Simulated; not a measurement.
Starting geometry of a relaxation: SiH2 (intended: SMILES [SiH2]), every atom displaced at random, sigma 0.30 A.

```xyz
3

Si     0.0427    -0.6979     0.9042
H     -0.1962    -0.4774    -0.4138
H      0.1535     1.1753    -0.4904
```
Charge 0, spin multiplicity 1.

Method: frozen-core CCSD(T)/def2-TZVP, restricted.

After 8 energy evaluations the energy has fallen by 268.8 kJ/mol and the intended bonds are there. Against the start: Newly counted as bonds: Si1–H3 (2.34 → 1.52 Å). The end point (C2v): minimum.

Final geometry:
```xyz
3

Si     0.0953    -0.2188     0.6587
H     -0.3371    -0.9055    -0.6245
H      0.2418     1.1243    -0.0342
```

The log notes that the restricted HF determinant, a minimum among restricted ones, is lowered by spin polarisation, as is common in HF with low-lying triplets, stretched bonds or diradicals. Bonds are judged by distance (1.2 times the sum of covalent radii, 1.32 for bridging hydrogen, 1.5 where pieces are held stiffly; atoms across a flat four-ring of two O, N, S or halogen bridges, and doubly bridged s-block atoms, are not joined).

The first relaxation and Hessian took about 12 core-seconds (a rough figure).
